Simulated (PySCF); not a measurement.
Run record for penta-2,4-diynenitrile (`C#CC#CC#N`): PBE0/6-311G**, start guess vsap, TDA, 25 singlets.

Method: TDA PBE0/6-311G**, vertical, gas phase, core orbitals frozen in the response (PySCF 2.14.0, density-fitted response routines). Geometry: GFN2-xTB. A driver script takes a list of jobs; this job's settings line and coordinates (Å) are shown.

Command:
```bash
OMP_NUM_THREADS=1 python probes_run.py task.json out
```

Input:
```
{"job": {"kind": "uv", "xc": "PBE0", "basis": "6-311G**", "nstates": 25, "ntriplets": 2, "tda": true, "scf": {"guess": "vsap"}}, "charge": 0, "multiplicity": 1}
C     -2.525870     0.391172     0.141031
C     -1.333368     0.207042     0.132525
C      0.000681     0.001275     0.123623
C      1.202962    -0.184122     0.117442
C      2.542074    -0.392289     0.108240
N      3.678990    -0.570801     0.101827
H     -3.562135     0.552627     0.147826
```

Q: Predict the output.

A: 
```
final grid: 72408 points
cycle   1  E = -245.1880579513  dE = -5.837e-02  |g| = 1.011e+00  |ddm| = 6.338e+00
cycle   2  E = -244.6384492725  dE =  5.496e-01  |g| = 1.736e+00  |ddm| = 2.896e+00
cycle   3  E = -245.4447610898  dE = -8.063e-01  |g| = 4.269e-01  |ddm| = 2.921e+00
cycle   4  E = -245.4794722204  dE = -3.471e-02  |g| = 1.538e-01  |ddm| = 2.506e+00
cycle   5  E = -245.4831476419  dE = -3.675e-03  |g| = 8.018e-02  |ddm| = 9.686e-01
cycle   6  E = -245.4846796089  dE = -1.532e-03  |g| = 1.430e-02  |ddm| = 2.838e-01
cycle   7  E = -245.4847363404  dE = -5.673e-05  |g| = 4.757e-03  |ddm| = 4.038e-02
cycle   8  E = -245.4847405250  dE = -4.185e-06  |g| = 2.530e-03  |ddm| = 1.418e-02
cycle   9  E = -245.4847422045  dE = -1.680e-06  |g| = 2.758e-04  |ddm| = 2.860e-03
cycle  10  E = -245.4847422264  dE = -2.185e-08  |g| = 1.037e-04  |ddm| = 6.761e-04
cycle  11  E = -245.4847422294  dE = -2.982e-09  |g| = 8.061e-06  |ddm| = 4.037e-04
cycle  12  E = -245.4847422294  dE = -2.200e-11  |g| = 2.367e-06  |ddm| = 2.170e-05
converged SCF energy = -245.4847422294

Static polarisability (au): isotropic 62.579, principal 22.267 22.267 143.202

Singlet excitations
state   eV       nm        f      main configurations
  1   4.0339    307.4   0.00000   H->L+1 0.49, H-1->L 0.49
  2   4.2050    294.8   0.00000   H-1->L 0.45, H->L+1 0.45
  3   4.2050    294.8   0.00000   H-1->L+1 0.45, H->L 0.45
  4   6.2443    198.6   0.00000   H-2->L+1 0.45, H-3->L 0.45
  5   6.4855    191.2   0.00000   H-2->L 0.45, H-3->L+1 0.45
  6   6.4855    191.2   0.00000   H-3->L 0.45, H-2->L+1 0.45
  7   7.4632    166.1   0.01324   H-4->L 0.97
  8   7.4632    166.1   0.01324   H-4->L+1 0.97
  9   7.5432    164.4   0.00000   H-6->L 0.46, H-5->L+1 0.46
 10   7.7960    159.0   0.25167   H-2->L 0.28, H-3->L+1 0.28, H->L+3 0.14
 11   7.8045    158.9   0.00000   H-6->L 0.48, H-5->L+1 0.48
 12   7.8045    158.9   0.00000   H-5->L 0.48, H-6->L+1 0.48
 13   8.1637    151.9   0.00000   H->L+2 0.38, H-1->L+3 0.38
 14   8.2274    150.7   0.00000   H-1->L+3 0.36, H->L+2 0.36, H-1->L+2 0.12
 15   8.2274    150.7   0.00000   H->L+3 0.36, H-1->L+2 0.36, H-1->L+3 0.12
 16   8.4663    146.4   4.31970   H->L 0.38, H-1->L+1 0.38
 17   8.8390    140.3   0.00630   H->L+4 0.97
 18   8.8391    140.3   0.00632   H-1->L+4 0.97
 19   9.5311    130.1   0.42672   H-6->L+1 0.36, H-5->L 0.36
 20  10.2571    120.9   0.00000   H-2->L+2 0.42, H-3->L+3 0.42
 21  10.4181    119.0   0.00000   H-3->L+3 0.30, H-2->L+2 0.30, H-3->L+2 0.17
 22  10.4181    119.0   0.00000   H-2->L+3 0.30, H-3->L+2 0.30, H-3->L+3 0.17
 23  11.2125    110.6   0.02191   H->L+5 0.58, H-2->L+4 0.35
 24  11.2125    110.6   0.02191   H-1->L+5 0.58, H-3->L+4 0.35
 25  11.2483    110.2   0.00159   H-2->L+4 0.58, H->L+5 0.34

Triplet excitations (Tamm-Dancoff, eV): 3.1687 3.5296
```

H and L stand for HOMO and LUMO; the number after each pair is its weight.

Q: Give the mean polarisability as a volume in Å³, and the ratio of the largest to the smallest principal value.

A: 62.579 au × 0.148185 = 9.27 Å³; 143.202/22.267 = 6.43.

Q: Give S1 in cm⁻¹ and kJ/mol.

A: 4.0339 eV × 8065.54 = 32536 cm⁻¹; × 96.485 = 389.2 kJ/mol.

In short: SCF converged in 12 cycles with 114 basis and 509 fitting functions; HOMO -8.25 eV, LUMO -2.42 eV; lowest singlet 4.03 eV; lowest triplet 3.17 eV (Tamm–Dancoff); mean polarisability 62.6 au.

All basis functions are spherical, in the Pople sets too.

The run took 5.9 s wall on one thread, Arm Neoverse V2 (aarch64), shared host with 32 logical CPUs at a one-minute load of 18, and the process peaked at 0.47 GiB of memory.
